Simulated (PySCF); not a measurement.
**triplet C4H4N2: levels of theory compared**

Aim: a comparison of 6 runs (U-r2SCAN/cc-pVDZ, U-revPBE/cc-pVDZ, UBLYP/cc-pVDZ, UPBE/cc-pVDZ, USVWN5/cc-pVDZ, UTPSS/cc-pVDZ) of triplet C4H4N2. Input form: a Python script.

The calculation is run with PySCF 2.14.0.

1 further run of the same task is left out (set aside as unsound or not needed).

## 1. The structure to begin with

C4H4N2 has 10 atoms, charge 0, and is taken as a triplet. SMILES of the parent species: `N#CCCC#N`. The shape is that of a GFN2-xTB optimisation. This is one conformer, not always the lowest. That shape belongs to the parent species and isn't relaxed for this state.

Bond lengths: N1–C2 1.142 Å, C2–C3 1.442 Å, C3–C4 1.540 Å, C4–C5 1.442 Å, C5–N6 1.142 Å, C3–H7 1.094 Å, C3–H8 1.094 Å, C4–H9 1.094 Å, C4–H10 1.094 Å. Some angles: N1–C2–C3 178.7°, C2–C3–C4 110.2°, C3–C4–C5 110.3°, C4–C5–N6 178.9°, C2–C3–H7 108.8°, C2–C3–H8 108.7°, C4–C3–H7 110.3°, C4–C3–H8 110.3°, C3–C4–H9 110.3°, C3–C4–H10 110.3°.

## 2. The energy at U-r2SCAN/cc-pVDZ (run 1)

calc.py reads:

```python
from pyscf import gto, dft

system = gto.M(
    atom='''
N       -1.509920      -2.067400       1.432900
C       -1.158470      -1.095120       0.947500
C       -0.686400       0.119350       0.330070
C        0.683360      -0.119230      -0.332510
C        1.160150       1.095920      -0.944700
N        1.519540       2.067810      -1.425220
H       -1.418230       0.443370      -0.416120
H       -0.607240       0.895710       1.097050
H        0.603500      -0.892980      -1.102240
H        1.413710      -0.447430       0.413280
''',
    basis='cc-pvdz',
    max_memory=1860,
    verbose=3,
    spin=2,
)

calc0 = dft.UKS(system, xc='r2scan')
calc0.grids.level = 5
calc0.conv_tol = 1e-10
calc0.kernel()
if not calc0.converged:
    calc0 = calc0.newton().run(calc0.mo_coeff, calc0.mo_occ)

e_tot = calc0.e_tot
print(f'total energy: {e_tot:.8f} hartree')
```

Command:

```
$ OMP_NUM_THREADS=1 python calc.py
```

The log of the run:

```text
WARN: HOMO -0.0633790529791622 >= LUMO -0.36736816395463

WARN: HOMO -0.00782140803189568 >= LUMO -0.213512220667669

WARN: HOMO -0.0252046245157085 >= LUMO -0.28012143235559

WARN: HOMO -0.0551079553011671 >= LUMO -0.264077598765012

WARN: HOMO -0.0525736057041719 >= LUMO -0.295657099086233

WARN: HOMO -0.0521725833557585 >= LUMO -0.278468121618952

WARN: HOMO -0.0538205957633764 >= LUMO -0.273943971235721

WARN: HOMO -0.0540399283443009 >= LUMO -0.273637475502199

WARN: HOMO -0.0569410947266817 >= LUMO -0.269639515021178

WARN: HOMO -0.0615176223980187 >= LUMO -0.268933280951479

WARN: HOMO -0.0675671072475716 >= LUMO -0.261871696336329

WARN: HOMO -0.076281185527296 >= LUMO -0.259913558881184

WARN: HOMO -0.0857588766152104 >= LUMO -0.256676799472894

WARN: HOMO -0.0859339377446631 >= LUMO -0.257507237304498

WARN: HOMO -0.0852894435409901 >= LUMO -0.25736762022151

WARN: HOMO -0.08529984591447 >= LUMO -0.25743930232419

WARN: HOMO -0.0852919101210494 >= LUMO -0.257433462939818

WARN: HOMO -0.0852997224376311 >= LUMO -0.257443811313895

WARN: HOMO -0.0852994075002695 >= LUMO -0.25744099867072

WARN: HOMO -0.0853015711599188 >= LUMO -0.257439792177751

WARN: HOMO -0.0853019141870477 >= LUMO -0.257438739895036

WARN: HOMO -0.0853033503038501 >= LUMO -0.257439956685495

WARN: HOMO -0.0853032899402364 >= LUMO -0.2574403115462

WARN: HOMO -0.0853025993666461 >= LUMO -0.257439433580653

WARN: HOMO -0.0853034121510503 >= LUMO -0.257440529669972

WARN: HOMO -0.0853025427133063 >= LUMO -0.257439823051242

WARN: HOMO -0.0853028684877173 >= LUMO -0.257440145525881

WARN: HOMO -0.0853030515791846 >= LUMO -0.25743989356077

WARN: HOMO -0.0853028787020675 >= LUMO -0.257439637391085

WARN: HOMO -0.085303102354529 >= LUMO -0.257440034360144

WARN: HOMO -0.085302765930023 >= LUMO -0.257439791646179

WARN: HOMO -0.0853033970945201 >= LUMO -0.257440440874483

converged SCF energy = -263.917310607943  <S^2> = 2.0081868  2S+1 = 3.0054529
total energy: -263.91731061 hartree
```

Run time: 5.3 min. Hardware: 1 thread of Arm Neoverse V1, shared host; peak memory 0.61 GiB.

## 3. A single-point energy at U-revPBE/cc-pVDZ (run 2)

input.xyz reads:

```xyz
10
C4H4N2
N     -1.509920    -2.067400     1.432900
C     -1.158470    -1.095120     0.947500
C     -0.686400     0.119350     0.330070
C      0.683360    -0.119230    -0.332510
C      1.160150     1.095920    -0.944700
N      1.519540     2.067810    -1.425220
H     -1.418230     0.443370    -0.416120
H     -0.607240     0.895710     1.097050
H      0.603500    -0.892980    -1.102240
H      1.413710    -0.447430     0.413280
```

job.py reads:

```python
from pyscf import gto, dft

mol = gto.M(
    atom='input.xyz',
    verbose=3,
    basis='cc-pvdz',
    max_memory=1860,
    spin=2,
)

mf = dft.UKS(mol)
mf.xc = 'revpbe'
mf.grids.level = 5
mf.conv_tol = 1e-10
mf.kernel()
if not mf.converged:
    mf = mf.newton().run(mf.mo_coeff, mf.mo_occ)

energy = mf.e_tot
print('Final energy', energy)
```

Command:

```
$ OMP_NUM_THREADS=1 python job.py
```

The log of the run:

```text
WARN: HOMO -0.0668731275980292 >= LUMO -0.355247811783194

WARN: HOMO -0.0178980136830669 >= LUMO -0.191650209616795

WARN: HOMO -0.0213526071194576 >= LUMO -0.262571541395814

WARN: HOMO -0.0511194395289873 >= LUMO -0.255825601860411

WARN: HOMO -0.0416816870786132 >= LUMO -0.29103176730329

WARN: HOMO -0.0468751230326205 >= LUMO -0.28449023792881

WARN: HOMO -0.0503147953276586 >= LUMO -0.281827667221395

WARN: HOMO -0.0521716849641263 >= LUMO -0.278191816118145

WARN: HOMO -0.0517374653960916 >= LUMO -0.278519826229104

WARN: HOMO -0.0575624132944257 >= LUMO -0.27165041346998

WARN: HOMO -0.0580070765879759 >= LUMO -0.272341156888071

WARN: HOMO -0.0604831101637968 >= LUMO -0.273596592455046

WARN: HOMO -0.0621847921449565 >= LUMO -0.273652957791382

WARN: HOMO -0.0630229566907192 >= LUMO -0.27287593009288

WARN: HOMO -0.0637266768721836 >= LUMO -0.272308307310021

WARN: HOMO -0.0641727255571318 >= LUMO -0.272169120653082

WARN: HOMO -0.0643530051297811 >= LUMO -0.272131737277813

WARN: HOMO -0.0643327384038428 >= LUMO -0.272134756738021

WARN: HOMO -0.0643481734402038 >= LUMO -0.272151331642934

WARN: HOMO -0.0643329145738187 >= LUMO -0.272142959346206

WARN: HOMO -0.0643422844149613 >= LUMO -0.272147511197799

WARN: HOMO -0.0643451293928448 >= LUMO -0.272146536172511

WARN: HOMO -0.0643488195804625 >= LUMO -0.272145801278613

WARN: HOMO -0.0643467342155026 >= LUMO -0.272144361395254

WARN: HOMO -0.0643437585875031 >= LUMO -0.272146677226944

WARN: HOMO -0.0643430095662141 >= LUMO -0.272145006728882

WARN: HOMO -0.0643434146045632 >= LUMO -0.272147451855337

WARN: HOMO -0.0643420052132995 >= LUMO -0.272147797769561

WARN: HOMO -0.0643411482466867 >= LUMO -0.272146905011944

converged SCF energy = -263.997076453944  <S^2> = 2.0039279  2S+1 = 3.0026175
Final energy -263.9970764539437
```

It took 2 min on 1 thread of Arm Neoverse V1, shared host; peak memory 0.57 GiB.

Runs 3 to 5 aren't shown in full; the table further down has their settings and results.

## 4. The energy at UTPSS/cc-pVDZ (run 6)

geometry.xyz reads:

```xyz
10
C4H4N2
N     -1.509920    -2.067400     1.432900
C     -1.158470    -1.095120     0.947500
C     -0.686400     0.119350     0.330070
C      0.683360    -0.119230    -0.332510
C      1.160150     1.095920    -0.944700
N      1.519540     2.067810    -1.425220
H     -1.418230     0.443370    -0.416120
H     -0.607240     0.895710     1.097050
H      0.603500    -0.892980    -1.102240
H      1.413710    -0.447430     0.413280
```

calc.py reads:

```python
from pyscf import gto, dft

system = gto.M(
    atom='geometry.xyz',
    spin=2,
    verbose=3,
    max_memory=1860,
    basis='cc-pvdz',
    charge=0,
)

mf = dft.UKS(system, xc='tpss')
mf.grids.level = 5
mf.conv_tol = 1e-10
mf.kernel()
if not mf.converged:
    mf = mf.newton().run(mf.mo_coeff, mf.mo_occ)

energy = mf.e_tot
print(f'total energy: {energy:.8f} hartree')
```

Command:

```
$ OMP_NUM_THREADS=1 python calc.py
```

The log of the run:

```text
WARN: HOMO -0.0675528254199591 >= LUMO -0.360884487413858

WARN: HOMO -0.0135266192614596 >= LUMO -0.19872675426259

WARN: HOMO -0.0205411019409536 >= LUMO -0.267557467227729

WARN: HOMO -0.0503330571042735 >= LUMO -0.25329931682814

WARN: HOMO -0.0471791464021845 >= LUMO -0.290518498685408

WARN: HOMO -0.0465397587353076 >= LUMO -0.277423481144842

WARN: HOMO -0.0468128919256143 >= LUMO -0.276425959952196

WARN: HOMO -0.047546047928988 >= LUMO -0.27884221525572

WARN: HOMO -0.0477073121700569 >= LUMO -0.277286465181743

WARN: HOMO -0.0491086918405048 >= LUMO -0.278762904604832

WARN: HOMO -0.0519625331113485 >= LUMO -0.277090805989876

WARN: HOMO -0.0514311556130247 >= LUMO -0.27207406351457

WARN: HOMO -0.0538134323265451 >= LUMO -0.274851807585534

WARN: HOMO -0.0677499125676007 >= LUMO -0.274258373939628

WARN: HOMO -0.0668197307099865 >= LUMO -0.267807222807397

WARN: HOMO -0.071489559769931 >= LUMO -0.266383628869748

WARN: HOMO -0.0725719405085816 >= LUMO -0.265702293451661

WARN: HOMO -0.0724005458981094 >= LUMO -0.266054227888316

WARN: HOMO -0.0723635298050893 >= LUMO -0.266015192292758

WARN: HOMO -0.0723778040110981 >= LUMO -0.266015294075267

WARN: HOMO -0.0724190744164579 >= LUMO -0.265997002381026

WARN: HOMO -0.0724257910631785 >= LUMO -0.265999528217567

WARN: HOMO -0.072426306992424 >= LUMO -0.266002412584864

WARN: HOMO -0.0724232137261933 >= LUMO -0.265999362311951

WARN: HOMO -0.0724227455373301 >= LUMO -0.266000160285752

WARN: HOMO -0.0724228258787614 >= LUMO -0.265999861020385

WARN: HOMO -0.0724234758539759 >= LUMO -0.266000512456574

converged SCF energy = -264.114204456505  <S^2> = 2.0055698  2S+1 = 3.0037109
total energy: -264.11420446 hartree
```

Wall time 4.6 min (1 thread of Arm Neoverse V1, shared host); peak memory 0.61 GiB.

## 5. Overview of the runs

| run | level | energy (Eh) | dipole moment (D) | HOMO energy (eV) | ⟨S²⟩ | wall time |
| --- | --- | --- | --- | --- | --- | --- |
| 1 | U-r2SCAN/cc-pVDZ | -263.917311 | 1.19 | -2.32 | 2.008 | 5.3 min |
| 2 | U-revPBE/cc-pVDZ | -263.997076 | 0.77 | -1.75 | 2.004 | 2 min |
| 3 | UBLYP/cc-pVDZ | -263.968327 | 0.55 | -1.53 | 2.003 | 2 min |
| 4 | UPBE/cc-pVDZ | -263.734076 | 0.68 | -1.77 | 2.004 | 2.2 min |
| 5 | USVWN5/cc-pVDZ | -261.724821 | 0.29 | -1.64 | 2.002 | 79 s |
| 6 | UTPSS/cc-pVDZ | -264.114204 | 0.90 | -1.97 | 2.006 | 4.6 min |

## 6. Results

| quantity | value |
| --- | --- |
| run 6: total energy | -264.11420 Eh |
| run 6: dipole moment | 0.90 D |
| run 6: HOMO energy (highest over α and β) | -1.97 eV |
| run 6: ⟨S²⟩ | 2.006 |

The dipole moment (its size) runs from 0.29 D (USVWN5/cc-pVDZ) to 1.19 D (U-r2SCAN/cc-pVDZ). Totals of different functionals can't be ranked against each other. All runs together took 17 min, the longest 5.3 min.
